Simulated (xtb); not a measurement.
# C5H7 (SMILES C=[C]C(=C)C): GFN2-xTB, part 2 of 2

xtb 6.7.1.

## Step 3: The quartet at the same level

input.xyz reads:

```xyz
12
start
C     -0.753620     2.146190    -0.170980
C     -0.374780     0.929720     0.013930
C      0.032720    -0.346580     0.195290
C     -0.315180    -1.071000     1.311810
C      0.886160    -0.966470    -0.885670
H     -0.181160     2.998250     0.176030
H     -1.674890     2.396330    -0.684790
H      0.017470    -2.083980     1.440380
H     -0.928820    -0.642510     2.082980
H      1.730640    -0.322150    -1.123080
H      1.259520    -1.933870    -0.561280
H      0.301950    -1.103920    -1.794630
```

Command:

```console
$ xtb input.xyz --json -c 0 --uhf 3 --grad | tee input.out
```

What it wrote:

```text
* xtb version 6.7.1
   ID    Z sym.   atoms
    1    6 C      1-5
    2    1 H      6-12

           -------------------------------------------------
          |                Calculation Setup                |
           -------------------------------------------------

          program call               : xtb input.xyz --json -c 0 --uhf 3 --grad
          coordinate file            : input.xyz
          omp threads                :                     1

           -------------------------------------------------
          |                 G F N 2 - x T B                 |
           -------------------------------------------------

      * Hamiltonian:
        H0-scaling (s, p, d)           1.850000    2.230000    2.230000
        zeta-weighting                 0.500000
      * Dispersion:
        s8                             2.700000
        a1                             0.520000
        a2                             5.000000
        s9                             5.000000
      * Repulsion:
        kExp                           1.500000    1.000000
        rExp                           1.000000
      * Coulomb:
        alpha                          2.000000
        third order                    shell-resolved
        anisotropic                    true
        a3                             3.000000
        a5                             4.000000
        cn-shift                       1.200000
        cn-exp                         4.000000
        max-rad                        5.000000

          ...................................................
          :                      SETUP                      :
          :.................................................:
          :  # basis functions                  27          :
          :  # atomic orbitals                  27          :
          :  # shells                           17          :
          :  # electrons                        27          :
          :  max. iterations                   250          :
          :  Hamiltonian                  GFN2-xTB          :
          :  restarted?                      false          :
          :  GBSA solvation                  false          :
          :  PC potential                    false          :
          :  electronic temp.          300.0000000     K    :
          :  accuracy                    1.0000000          :
          :  -> integral cutoff          0.2500000E+02      :
          :  -> integral neglect         0.1000000E-07      :
          :  -> SCF convergence          0.1000000E-05 Eh   :
          :  -> wf. convergence          0.1000000E-03 e    :
          :  Broyden damping             0.4000000          :
          :  net charge                          0          :
          :  unpaired electrons                  3          :
          ...................................................

 iter      E             dE          RMSdq      gap      omega  full diag
   1    -14.1934552 -0.141935E+02  0.391E+00    0.84       0.0  T
   2    -14.1931724  0.282815E-03  0.236E+00    1.02       1.0  T
   3    -13.9977987  0.195374E+00  0.394E+00    0.06       1.0  T
   4    -14.2039458 -0.206147E+00  0.948E-01    0.78       1.0  T
   5    -14.2097910 -0.584517E-02  0.362E-01    0.89       1.0  T
   6    -14.2100556 -0.264640E-03  0.204E-01    0.91       1.0  T
   7    -14.2101126 -0.570299E-04  0.129E-01    0.87       1.0  T
   8    -14.2102052 -0.925876E-04  0.664E-02    0.89       1.0  T
   9    -14.2102061 -0.837347E-06  0.289E-02    0.89       1.0  T
  10    -14.2102071 -0.101168E-05  0.138E-02    0.89       2.1  T
  11    -14.2102073 -0.259499E-06  0.604E-03    0.89       4.8  T
  12    -14.2102074 -0.374420E-07  0.397E-03    0.89       7.3  T
  13    -14.2102074 -0.227683E-07  0.109E-03    0.89      26.5  T
  14    -14.2102074 -0.178639E-08  0.206E-04    0.89     139.8  T
  15    -14.2102074 -0.413074E-10  0.630E-05    0.89     458.5  T

   *** convergence criteria satisfied after 15 iterations ***

         #    Occupation            Energy/Eh            Energy/eV
      -------------------------------------------------------------
         1        2.0000           -0.6249802             -17.0066
       ...           ...                  ...                  ...
         9        2.0000           -0.4820841             -13.1182
        10        2.0000           -0.4498253             -12.2404
        11        2.0000           -0.4384712             -11.9314
        12        1.9612           -0.4065649             -11.0632
        13        1.0388           -0.4004680             -10.8973
        14        1.0000           -0.2985284              -8.1234
        15        1.0000           -0.1841567              -5.0112 (HOMO)
        16                         -0.1516012              -4.1253 (LUMO)
        17                          0.1006370               2.7385
        18                          0.1322748               3.5994
        19                          0.1719167               4.6781
        20                          0.1975711               5.3762
       ...                                ...                  ...
        27                          1.0176378              27.6913
      -------------------------------------------------------------
                  HL-Gap            0.0325555 Eh            0.8859 eV
             Fermi-level           -0.2856977 Eh           -7.7742 eV

 SCC (total)                   0 d,  0 h,  0 min,  0.008 sec
 SCC setup                      ...        0 min,  0.000 sec (  1.373%)
 Dispersion                     ...        0 min,  0.000 sec (  0.969%)
 classical contributions        ...        0 min,  0.000 sec (  0.158%)
 integral evaluation            ...        0 min,  0.001 sec (  9.965%)
 iterations                     ...        0 min,  0.005 sec ( 60.835%)
 molecular gradient             ...        0 min,  0.002 sec ( 25.096%)
 printout                       ...        0 min,  0.000 sec (  1.414%)

         :::::::::::::::::::::::::::::::::::::::::::::::::::::
         ::                     SUMMARY                     ::
         :::::::::::::::::::::::::::::::::::::::::::::::::::::
         :: total energy             -13.925872659448 Eh    ::
         :: gradient norm              0.331980547182 Eh/a0 ::
         :: HOMO-LUMO gap              0.885879886024 eV    ::
         ::.................................................::
         :: SCC energy               -14.210197397769 Eh    ::
         :: -> isotropic ES            0.003626537432 Eh    ::
         :: -> anisotropic ES          0.002996867828 Eh    ::
         :: -> anisotropic XC          0.011480345798 Eh    ::
         :: -> dispersion             -0.006103526554 Eh    ::
         :: repulsion energy           0.284324738322 Eh    ::
         :: add. restraining           0.000000000000 Eh    ::
         :: total charge              -0.000000000000 e     ::
         :::::::::::::::::::::::::::::::::::::::::::::::::::::

           -------------------------------------------------
          |                Property Printout                |
           -------------------------------------------------

    * Orbital Energies and Occupations

         #    Occupation            Energy/Eh            Energy/eV
      -------------------------------------------------------------
         1        2.0000           -0.6249802             -17.0066
       ...           ...                  ...                  ...
         3        2.0000           -0.5879398             -15.9987
         4        2.0000           -0.5634103             -15.3312
         5        2.0000           -0.5178495             -14.0914
         6        2.0000           -0.4967629             -13.5176
         7        2.0000           -0.4945924             -13.4585
         8        2.0000           -0.4850122             -13.1979
         9        2.0000           -0.4820841             -13.1182
        10        2.0000           -0.4498253             -12.2404
        11        2.0000           -0.4384712             -11.9314
        12        1.9612           -0.4065649             -11.0632
        13        1.0388           -0.4004680             -10.8973
        14        1.0000           -0.2985284              -8.1234
        15        1.0000           -0.1841567              -5.0112 (HOMO)
        16                         -0.1516012              -4.1253 (LUMO)
        17                          0.1006370               2.7385
        18                          0.1322748               3.5994
        19                          0.1719167               4.6781
        20                          0.1975711               5.3762
        21                          0.2143190               5.8319
        22                          0.2228030               6.0628
        23                          0.2681488               7.2967
        24                          0.3082840               8.3888
        25                          0.4244936              11.5511
        26                          0.5184796              14.1085
        27                          1.0176378              27.6913
      -------------------------------------------------------------
                  HL-Gap            0.0325555 Eh            0.8859 eV
             Fermi-level           -0.2856977 Eh           -7.7742 eV

     #   Z          covCN         q      C6AA      α(0)
     1   6          2.832    -0.078    29.944     8.967
     2   6          1.990    -0.067    32.858     9.257
     3   6          2.938     0.035    27.220     8.557
     4   6          2.856    -0.110    30.787     9.094
     5   6          3.763    -0.102    22.484     6.759
     6   1          0.925     0.054     2.269     2.355
     7   1          0.925     0.054     2.268     2.355
     8   1          0.926     0.034     2.527     2.486
     9   1          0.926     0.035     2.518     2.481
    10   1          0.925     0.047     2.358     2.401
    11   1          0.925     0.049     2.331     2.388
    12   1          0.925     0.049     2.338     2.391

 Mol. C6AA /au·bohr⁶  :       1403.303537
 Mol. C8AA /au·bohr⁸  :      32753.991848
 Mol. α(0) /au        :         59.492086

Wiberg/Mayer (AO) data.
largest (>0.10) Wiberg bond orders for each atom

 ---------------------------------------------------------------------------
     #   Z sym  total        # sym  WBO       # sym  WBO       # sym  WBO
 ---------------------------------------------------------------------------
     1   6      3.066 --     2      1.124     6      0.930     7      0.929
     2   6      3.077 --     3      1.529     1      1.124     4      0.250
     3   6      3.955 --     2      1.529     4      1.424     5      0.923
     4   6      3.715 --     3      1.424     9      0.977     8      0.974
                             2      0.250
     5   6      3.977 --    11      0.979    10      0.977    12      0.971
                             3      0.923
     6   1      0.993 --     1      0.930
     7   1      0.993 --     1      0.929
     8   1      0.999 --     4      0.974
     9   1      0.998 --     4      0.977
    10   1      0.995 --     5      0.977
    11   1      0.997 --     5      0.979
    12   1      0.993 --     5      0.971
 ---------------------------------------------------------------------------

Topologies differ in total number of bonds
Writing topology from bond orders to xtbtopo.mol

molecular dipole:
                 x           y           z       tot (Debye)
 q only:        0.104       0.018      -0.205
   full:        0.102       0.064      -0.245       0.694
molecular quadrupole (traceless):
                xx          xy          yy          xz          yz          zz
 q only:       -0.461      -1.019       1.204      -0.229       0.270      -0.743
  q+dip:       -1.223      -1.717       2.741      -0.135      -0.232      -1.518
   full:       -0.670      -1.272       1.721      -0.171       0.194      -1.051

           -------------------------------------------------
          | TOTAL ENERGY              -13.925872659448 Eh   |
          | GRADIENT NORM               0.331980547182 Eh/α |
          | HOMO-LUMO GAP               0.885879886024 eV   |
           -------------------------------------------------

------------------------------------------------------------------------
------------------------------------------------------------------------
 total:
 * wall-time:     0 d,  0 h,  0 min,  0.019 sec
 *  cpu-time:     0 d,  0 h,  0 min,  0.019 sec
 * ratio c/w:     0.997 speedup
 SCF:
 * wall-time:     0 d,  0 h,  0 min,  0.008 sec
 *  cpu-time:     0 d,  0 h,  0 min,  0.008 sec
 * ratio c/w:     0.998 speedup
```

Standard error:

```text
normal termination of xtb
```

Run time: 0.034 s. Hardware: 1 thread of Arm Neoverse N1, shared host.

## Step 4: Results

This closing draws on all 2 parts.

Level: GFN2-xTB.

| quantity | value |
| --- | --- |
| doublet: total energy | -14.13992 Eh |
| doublet: dipole moment | 0.65 D |
| doublet: HOMO energy (partly filled) | -8.25 eV |
| doublet: LUMO energy | -5.16 eV |
| doublet: dispersion energy | -16.06 kJ/mol |
| doublet: largest force on an atom | 0.034 eV/Å |
| doublet: mean polarisability (D4 model) | 59.5 bohr³ |
| quartet: total energy | -13.92587 Eh |
| quartet: dipole moment | 0.69 D |
| quartet: HOMO energy (partly filled) | -5.01 eV |
| quartet: LUMO energy | -4.13 eV |
| quartet: dispersion energy | -16.02 kJ/mol |
| quartet: largest force on an atom | 12.258 eV/Å |
| quartet: mean polarisability (D4 model) | 59.5 bohr³ |
| vertical energy of the quartet above the doublet | 5.825 eV |

What this shows: The method runs without spin polarisation, so open shells lack the exchange term that lowers high spin: such gaps come out too high and can have the wrong sign. At this shape the quartet lies 5.82 eV (562 kJ/mol) above the doublet. Mulliken charges (quartet) run from -0.11 on C4 to +0.05 on H7.
